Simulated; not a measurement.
System: CsCl-type TlCl. Method: r²SCAN (plane waves, PAW).

Numerical settings: plane-wave cutoff 560 eV, 10×10×10 k mesh, Fermi–Dirac smearing 0.01 eV, scalar-relativistic PAW data made under PBE.

Properties against volume:

```csv
V (Å³/atom),P (GPa),direct gap at Γ (eV),smallest gap on the k mesh (eV)
26.580,2.03,10.058,2.347
27.146,1.27,10.009,2.404
27.711,0.60,9.961,2.457
28.277,0.00,9.914,2.508
28.842,-0.53,9.759,2.555
29.408,-1.00,9.592,2.600
29.973,-1.41,9.432,2.641
```

The fundamental gap (2.51 eV at the equilibrium volume, with added k points) lies elsewhere than Γ–Γ.

Spin–orbit coupling is not included; with these elements it can move the gap by several tenths of an eV or more.
